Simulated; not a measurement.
Cartesian coordinates in Å:
```
C -0.607 1.194 2.039
C 0.177 0.703 1.274
C 1.115 0.119 0.337
C 0.540 -0.287 -1.022
C -0.900 -0.697 -1.072
O 1.259 -0.295 -1.986
H -1.298 1.630 2.720
H 1.955 0.791 0.148
H 1.541 -0.797 0.768
H -1.134 -1.103 -2.054
H -1.531 0.171 -0.863
H -1.118 -1.429 -0.289
```

Charge 0, multiplicity 1.

Question: List the ωB97M-V/def2-TZVPP orbital energies in eV. (An estimate is asked.)

Answer: Computed: Occupied: -526.00, -284.28, -282.50, -281.91, -281.63, -281.55, -32.31, -25.59, -23.76, -22.88, -18.44, -17.50, -16.27, -16.11, -15.85, -14.50, -14.30, -13.50, -12.69, -10.99, -10.42, -9.64. Lowest empty: 1.66, 2.44, 2.82, 3.03, 3.36, 3.85, 4.51, 4.76.

Wall time of a run on this molecule: wB97M-V/def2-TZVPP single point, 5.5 s. It ran on 4 threads of Intel Xeon 6975P-C. Shared host; development build.
